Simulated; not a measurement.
CH$_{4}$, triplet, at the geometry of the source list (a higher spin typed on purpose: for a closed-shell molecule this is an excited state); the program with R2SCAN/cc-pVTZ.

The input:
Input:
```yaml
crystal:
  periodic: [false, false, false]
  atoms:
    - {symbol: C, position_ang: [-0.00000000, -0.00000000, 0.00000000]}
    - {symbol: H, position_ang: [-0.70640000, -0.28200000, -0.76870000]}
    - {symbol: H, position_ang: [0.11510000, 1.07520000, 0.00700000]}
    - {symbol: H, position_ang: [-0.36470000, -0.32970000, 0.96310000]}
    - {symbol: H, position_ang: [0.95600000, -0.46350000, -0.20140000]}
basis:
  gaussian:
    orbitals: cc-pVTZ
hamiltonian:
  xc: r2scan
magnetization: {spin_polarized: true, initial_magnetization: 2}
scf: {lower_state_search: full}
```

Write the output that the program gives for this input, abridged.


```
Functional definition: r2SCAN
404 factors; their error is unknown
mean field evaluation 1: about -1088.3265 eV, gradient 2.5e1 eV
mean field evaluation 2: about -1087.3696 eV, gradient 2.7e1 eV
mean field evaluation 4: about -1091.3165 eV, gradient 4.0e0 eV
mean field evaluation 8: about -1091.4223 eV, gradient 3.0e-1 eV
mean field evaluation 16: about -1091.4171 eV, gradient 3.0e-2 eV
mean field evaluation 32: about -1091.4171 eV, gradient 1.5e-4 eV
mean field evaluation 64: about -1091.4183 eV, gradient 9.4e-3 eV
mean field evaluation 96: about -1091.4170 eV, gradient 1.2e-1 eV
mean field evaluation 128: about -1091.2209 eV, gradient 1.9e0 eV
mean field evaluation 160: about -1089.7757 eV, gradient 3.0e0 eV
mean field evaluation 192: about -1091.4183 eV, gradient 5.5e-4 eV
mean field -1091.41831889 eV, -40.1088834292 hartree, gradient 2.6e-6 eV, S^2 2.004947; 14 other end points of the search recorded, 0 dependent functions left out
reference -1091.41833128 eV, -40.1088838845 hartree; 6, 4 occupied and 80, 82 virtual orbitals, 404 factors
Total energy: -1091.41833128 eV, -40.1088838845 hartree
```
